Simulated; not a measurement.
## Smallest direct gap on the k points sampled of 1T (CdI2-type) SnSe2 at several levels of theory

No measured value is used here.

| level (code) | value (eV) | cell (Å³/atom) |
|---|---|---|
| PBE | 1.10 | 25.74 |
| PBEsol-D3(BJ) | 0.71 | 23.91 |
| r²SCAN+rVV10 | 1.49 | 26.33 |
| PBE0+SOC | 2.41 | 25.74 |
| G0W0@r²SCAN | 1.95 | 25.74 |

At these levels the smallest gap is indirect and lower: PBE 0.53, PBEsol-D3(BJ) 0.05, r²SCAN+rVV10 0.93, PBE0+SOC 1.85, G0W0@r²SCAN 1.24 eV. Computed values are for a static lattice. Levels without +SOC have no spin–orbit coupling; where heavier elements are present it shifts gaps, mostly down, and can invert bands.  G0W0@r²SCAN: filled d or f shells below the valence bands can shift G0W0 gaps through exchange with them, which wasn't tested here. G0W0@r²SCAN: the correction to the complete basis was taken at k points off the band edges. Values are at the measured cell (atoms relaxed with PBEsol); PBEsol-D3(BJ) at the level's own relaxed cell; r²SCAN+rVV10 at the level's own relaxed cell. Cutoffs and k meshes differ between the levels. The program's density-functional and Hartree–Fock values are scalar-relativistic unless marked +SOC, with PAW data made under PBE.

The program is an electronic-structure code.
